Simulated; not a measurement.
## Equilibrium volume per atom of hcp Pb (model structure) at several levels of theory

No measured value is used here. In the relaxed PBE-D3(BJ) cell an interatomic distance lies near a switch of the dispersion term, which can move the cell. The PBE-D4 run kept the relaxed PBE-D3(BJ) cell, since the stress left there (0.03 GPa) was small enough to stop, so these two values agree only within the relaxation's tolerance, not exactly.

| level (code) | value (Å³/atom) |
|---|---|
| LDA | 28.96 |
| PBE | [?] |
| PBEsol | 29.92 |
| PBE-D3(BJ) | 30.36 |
| PBE-D4 | 30.36 |
| rVV10 | 32.34 |
| r²SCAN | [?] |

Q: What belongs in the gaps?

A: 
- PBE, value (Å³/atom): 31.89
- r²SCAN, value (Å³/atom): 31.04

Density-functional levels without +SOC have no spin–orbit coupling. The program's density-functional and Hartree–Fock values are scalar-relativistic unless marked +SOC, with PAW data made under PBE.

A model structure was made by putting elements into a prototype or built by hand; it is no filed structure, need not be a known phase, and can be a saddle point held by its symmetry.
